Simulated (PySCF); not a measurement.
**BSiH4 (SMILES [BH][SiH3]): FCI/STO-6G**

Aim: the vertical ionisation energy of BSiH4 at FCI/STO-6G, from 2 runs. The job is set up through a Python script.

The results are computed with PySCF 2.14.0.

5 further runs of the same task are left out: 5 set aside as unsound or not needed.

**1. Starting point**

BSiH4 has 6 atoms, charge 0, and is taken as a doublet. SMILES: `[BH][SiH3]`. The shape is that of a GFN2-xTB optimisation.

Bond lengths: B1–Si2 1.908 Å, B1–H3 1.158 Å, Si2–H4 1.483 Å, Si2–H5 1.476 Å, Si2–H6 1.476 Å. Angles: B1–Si2–H4 119.8°, B1–Si2–H5 111.1°, B1–Si2–H6 111.7°, Si2–B1–H3 148.3°, H4–Si2–H5 103.5°, H4–Si2–H6 103.4°, H5–Si2–H6 106.3°.

**2. A single-point energy at FCI/STO-6G**

Contents of input.py:

```python
from pyscf import gto, scf, mcscf

system = gto.M(
    atom='''
B      0.938510    -0.830080     0.651420
Si    -0.268720     0.378400    -0.198310
H      1.206890    -1.921260     0.929580
H     -1.511470    -0.138420    -0.820190
H      0.392690     1.102720    -1.300860
H     -0.757900     1.408630     0.738360
''',
    basis='sto-6g',
    charge=0,
    max_memory=1860,
    verbose=3,
    spin=1,
)

mf = scf.ROHF(system)
mf.conv_tol = 1e-10
mf.kernel()
if not mf.converged:
    mf = mf.newton().run(mf.mo_coeff, mf.mo_occ)

cas = mcscf.CASCI(mf, mf.mo_coeff.shape[-1] - 6, (system.nelec[0] - 6, system.nelec[1] - 6))  # full CI above the frozen core
cas.fix_spin_(ss=0.75)
cas.kernel()
e_tot = cas.e_tot
print('Final energy', e_tot)
```

On the command line:

```console
$ OMP_NUM_THREADS=1 python input.py
```

The program printed:

```text
converged SCF energy = -314.730606078275
CASCI E = -314.825057195681  E(CI) = -21.0589225115095  S^2 = 0.7500000
Final energy -314.825057195681
```

It took 14 s on 1 thread of Arm Neoverse V1, shared host; peak memory 0.26 GiB.

**3. The singlet cation at the same level**

Contents of start.xyz:

```xyz
6
BH4Si
B      0.938510    -0.830080     0.651420
Si    -0.268720     0.378400    -0.198310
H      1.206890    -1.921260     0.929580
H     -1.511470    -0.138420    -0.820190
H      0.392690     1.102720    -1.300860
H     -0.757900     1.408630     0.738360
```

Contents of run.py:

```python
from pyscf import gto, mcscf
from pyscf import fci

system = gto.M(
    atom='start.xyz',
    verbose=3,
    max_memory=1860,
    basis='sto-6g',
    charge=1,
)

myscf = system.RHF()
myscf.conv_tol = 1e-10
myscf.kernel()
if not myscf.converged:
    myscf = myscf.newton().run(myscf.mo_coeff, myscf.mo_occ)

cas = mcscf.CASCI(myscf, myscf.mo_coeff.shape[-1] - 6, (system.nelec[0] - 6, system.nelec[1] - 6))  # full CI above the frozen core
cas.fcisolver = fci.direct_spin0.FCI(system)  # even spin states alone
cas.kernel()
print('<S^2> = %.4f' % cas.fcisolver.spin_square(cas.ci, cas.ncas, cas.nelecas)[0])
e_final = cas.e_tot
print('Final energy', e_final)
```

On the command line:

```console
$ OMP_NUM_THREADS=1 python run.py
```

The program printed:

```text
converged SCF energy = -314.513683342925
CASCI E = -314.620898234108  E(CI) = -20.8541355580513  S^2 = 0.0000000
<S^2> = 0.0000
Final energy -314.6208982341083
```

Run time: 9.9 s. Hardware: 1 thread of Arm Neoverse V1, shared host; peak memory 0.25 GiB.

**4. Results**

At FCI/STO-6G, 6 core orbitals frozen:

| quantity | value |
| --- | --- |
| doublet BSiH4: total energy | -314.82506 Eh |
| doublet BSiH4: dipole moment (Hartree–Fock density) | 0.56 D |
| doublet BSiH4: correlation energy (6 core orbitals frozen) | -94.5 mEh |
| singlet cation: total energy | -314.62090 Eh |
| singlet cation: HOMO energy (Hartree–Fock orbitals) | -17.32 eV |
| singlet cation: LUMO energy (Hartree–Fock orbitals) | -4.58 eV |
| singlet cation: HOMO–LUMO gap (Hartree–Fock orbitals) | 12.74 eV |
| singlet cation: correlation energy (6 core orbitals frozen) | -107.2 mEh |
| vertical ionisation energy (to the singlet cation) | 5.555 eV |

In words: Removing an electron at fixed nuclei costs 5.56 eV (536 kJ/mol). Only the singlet of the ionised species was computed; a triplet could lie lower. In a minimal basis such a difference can be off by several eV, whatever the method. Mulliken charges (doublet BSiH4) of the mean-field density run from -0.18 on H4 to +0.59 on Si2. Mulliken charges (singlet cation) of the mean-field density run from -0.07 on H6 to +0.63 on Si2; they depend strongly on the basis.
